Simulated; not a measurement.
This script for a ladder of methods at one geometry of FH4NSi, SMILES N[SiH2]F with the DFT code, driven from Python holds a mistake.

Script `run_methods.py`:
```python
"""FH4NSi at several levels of theory."""

import dft as az


def main() -> None:
    mol = (
        az.Crystal.molecule()
        .atom("N", (-0.6917, 0.4615, -0.6162))
        .atom("Si", (0.5305, -0.0339, 0.3525))
        .atom("F", (0.1918, -1.5766, 0.5992))
        .atom("H", (-0.6813, -0.0776, -1.4555))
        .atom("H", (-1.6029, 0.2956, -0.1524))
        .atom("H", (0.492, 0.7385, 1.6215))
        .atom("H", (1.8228, 0.1246, -0.3948))
    )

    model = mol.basis(gaussian="def2-SVP")

    methods = ["mp2", "ccsd", "ccsd_t"]
    reports = [model.correlation(m).run(threads=1, pin="off").report for m in methods]
    print(f"Hartree-Fock reference {reports[0]['reference_energy_ev'] / 27.211386246:.6f} Ha")
    best = reports[-1]["free_energy_ev"] - reports[-1]["reference_energy_ev"]
    for method, each in zip(methods, reports):
        gained = each["free_energy_ev"] - each["reference_energy_ev"]
        print(f"{method:8s} total {each['free_energy_ev'] / 27.211386246:.6f} Ha  correlation {gained:9.4f} eV  ({100 * gained / best:.1f} % of the last)")


if __name__ == "__main__":
    main()
```

```console
$ python run_methods.py
Traceback (most recent call last):
  File "run_methods.py", line 30, in <module>
    main()
    ~~~~^^
  File "run_methods.py", line 18, in main
    model = mol.basis(gaussian="def2-SVP")
            ^^^^^^^^^
AttributeError: 'Crystal' object has no attribute 'basis'
```

What is wrong, and how is it mended?

The fault: settings are called on the crystal, without .calculation(). The change:

```diff
--- before
+++ after
@@ -17,3 +17,3 @@
 
-    model = mol.basis(gaussian="def2-SVP")
+    model = mol.calculation().basis(gaussian="def2-SVP")
```

With that change:

```console
$ python run_methods.py
Hartree-Fock reference -445.008497 Ha
mp2      total -445.465836 Ha  correlation  -12.4449 eV  (92.4 % of the last)
ccsd     total -445.494268 Ha  correlation  -13.2185 eV  (98.2 % of the last)
ccsd_t   total -445.503359 Ha  correlation  -13.4659 eV  (100.0 % of the last)
```

Notes:
- Total energies depend on the basis set; only differences at equal settings carry meaning.
- The geometry is a force-field or estimated start, not a minimum of this method, and the basis set is short of its limit. A lower total doesn't mark the better method: functionals have no common bound, and MP2 and coupled cluster aren't variational.
- Inner cores stay frozen, so this is valence correlation.
- The whole script took 4.2 s on 1 thread of Arm Neoverse V1 (shared host), peak memory 0.22 GiB.
